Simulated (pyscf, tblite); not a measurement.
# Routes from ammonia (NH₃) + H₂N–AlH₂

Candidate steps break at most two bonds and form at most two. Each was searched with GFN2-xTB (tblite) first. Single points on ωB97X-D3(BJ)/def2-SVP structures (PySCF, gas phase). Energies: ωB97M-D3(BJ)/def2-TZVP, kcal/mol, from the separated reactants, singlet surface; ΔG‡ with ideal gas, 1 atm, RRHO with modes under 100 cm⁻¹ raised to 100, one conformer, R ln 2 for chiral ones without a mode under 150 cm⁻¹.

| products | type | ΔE‡ | ΔE | ΔG‡ 298 K | ΔG‡ 900 K | ν‡ (cm⁻¹) |
|---|---|---|---|---|---|---|
| H₂N–AlH₂ + NH₃ | four-centre exchange (H–N, Al–N broken, Al–N, H–N formed) | -8.1 | 0.0 | – | – | 1360i |
| H₂N–AlH–NH₂ + H₂ | four-centre exchange | 7.1 | -15.7 | 14.6 | 33.1 | 1320i |
| H₂N–AlH₂ + NH₃ | four-centre exchange (Al–H, H–N broken, Al–H, H–N formed) | 81.7 | 0.0 | 87.5 | 106.0 | 1391i |

A dash marks a saddle under its separated products, where this table gives no free-energy barrier. Row 1: On the reactant side the descent ends in an adduct with a Al–N contact, 25.8 kcal/mol under the separated species and 16.1 kcal/mol under the saddle at ωB97X-D3(BJ)/def2-TZVP. On the product side the descent ends in an adduct with a Al–N contact, 25.8 kcal/mol under the separated species and 16.1 kcal/mol under the saddle at ωB97X-D3(BJ)/def2-TZVP. Row 2: On the reactant side the descent ends in an adduct with a Al–N contact, 25.8 kcal/mol under the separated species and 31.7 kcal/mol under the saddle at ωB97X-D3(BJ)/def2-TZVP. Row 3: On the reactant side the descent ends in an adduct with a Al–N contact (not fully relaxed), 25.9 kcal/mol under the separated species and 110.2 kcal/mol under the saddle at ωB97X-D3(BJ)/def2-TZVP. On the product side the descent ends in an adduct with a Al–N contact, 25.9 kcal/mol under the separated species and 110.2 kcal/mol under the saddle at ωB97X-D3(BJ)/def2-TZVP. 

Candidates for which no direct saddle was found, with how the search ended (this doesn't prove that none exists):
- H₂N–NH–AlH₂ + H₂: saddle found joins the same species on both sides

Plain bond fissions and candidates not yet searched are not listed, and one of them may be faster. Each barrier is that of the saddle found; lower ones may exist. One closed-shell reference is unstable to symmetry breaking; treat the single-reference values with care.
